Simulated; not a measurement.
HN, SMILES `[NH]` (charge 0, multiplicity 3).

Cartesian coordinates (Å):
SMILES: [NH]
```xyz
2

N      0.5208     0.0000     0.0000
H     -0.5208     0.0000     0.0000
```
Charge 0, spin multiplicity 3.

Frozen-core energies in 6-31g from the program at a geometry from B3LYP-D3(BJ)/def2-TZVP; the HF reference has <S^2> = 2.01 and the T1 diagnostic is 0.008. Full CI uses restricted open-shell orbitals and the other levels unrestricted ones, so the frozen cores differ slightly; this can affect the smallest errors below, including the sign for CCSDT(Q).

```tsv
level	energy (Ha)	error against full CI (mHa)
HF	-54.94288	69.33
MP2	-54.99886	13.36
CCSD	-55.01160	0.61
CCSD(T)	-55.01204	0.18
CCSDT	-55.01215	0.06
CCSDT(Q)	-55.01224	-0.02
full CI	-55.01222	0.00
```
